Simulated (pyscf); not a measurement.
PySCF, gas phase, ωB97X-D3(BJ)/def2-SVP geometries.

### Question
PBE/def2-TZVP puts the barrier of HO–Si(OH)(OH)–OH + HF → H₂O + HO–Si(OH)(OH)–F (four-centre exchange; singlet surface; O–Si, F–H broken, H–O, F–Si formed) at 8.6 kcal/mol and the reaction energy at -9.5 kcal/mol, from the separated reactants. What do r²SCAN/def2-TZVP, PBE0-D3(BJ)/def2-TZVP, ωB97M-D3(BJ)/def2-TZVP give on the same structures?

### Answer
r²SCAN: ΔE‡ = 9.0 kcal/mol, ΔE = -9.7 kcal/mol; PBE0-D3(BJ): ΔE‡ = 10.7 kcal/mol, ΔE = -8.8 kcal/mol; ωB97M-D3(BJ): ΔE‡ = 11.7 kcal/mol, ΔE = -9.2 kcal/mol. PBE's barrier lies under all of them, by 0.4 to 3.1 kcal/mol. Its reaction energy lies within 0.7 kcal/mol of all of them. On the reactant side the descent ends in a bound adduct (not fully relaxed), 10.9 kcal/mol under the separated species and 23.1 kcal/mol under the saddle at ωB97X-D3(BJ)/def2-TZVP. On the product side the descent ends in a bound adduct (not fully relaxed), 9.3 kcal/mol under the separated species and 30.4 kcal/mol under the saddle at ωB97X-D3(BJ)/def2-TZVP. One saddle was located; it need not be the lowest between these sides.
